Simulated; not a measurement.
Species: CHF2, charge 0, doublet. CHF2 (SMILES F[CH]F, doublet).
B3LYP-D3(BJ)/def2-TZVP minimum from the program:
```
C
F 1 1.3294
F 1 1.3294 2 111.26
H 1 1.0891 2 114.16 3 -130.99
```
Charge 0, spin multiplicity 2.

Atomisation energy term by term, kcal/mol (programs: the program). Open shells are spin-unrestricted; no spin-orbit coupling. Correlated methods leave the cores frozen. Rows without X2C or -DK are non-relativistic. CBS(X,Y): correlation extrapolated as X^-3, Hartree-Fock from the larger set (Q,5: extrapolated as (X+1)exp(-9√X)). A bracket is a step between two methods taken in the basis named. 'core' is core correlation in cc-pwCVTZ, 'X2C' scalar relativity in cc-pVTZ-DK, both at CCSD(T). Where a partner has so few electrons that a lower coupled-cluster level is exact, that level stands in.

```json
[
 {"term": "Hartree-Fock", "basis": "CBS(cc-pVQZ,cc-pV5Z)", "kcal/mol": "225.61"},
 {"term": "CCSD correlation", "basis": "CBS(cc-pVQZ,cc-pV5Z)", "kcal/mol": "94.74"},
 {"term": "(T)", "basis": "CBS(cc-pVQZ,cc-pV5Z)", "kcal/mol": "7.84"},
 {"term": "CCSDT(Q) - CCSD(T)", "basis": "cc-pVDZ", "kcal/mol": "0.59"},
 {"term": "core correlation", "basis": "cc-pwCVTZ", "kcal/mol": "1.06"},
 {"term": "scalar relativity", "basis": "X2C, cc-pVTZ-DK", "kcal/mol": "-0.50"},
 {"term": "minus zero-point energy", "basis": "B3LYP-D3(BJ)/def2-TZVP, harmonic", "kcal/mol": "-11.91"},
 {"term": "sum: D0", "basis": "", "kcal/mol": "317.4"}
]
```
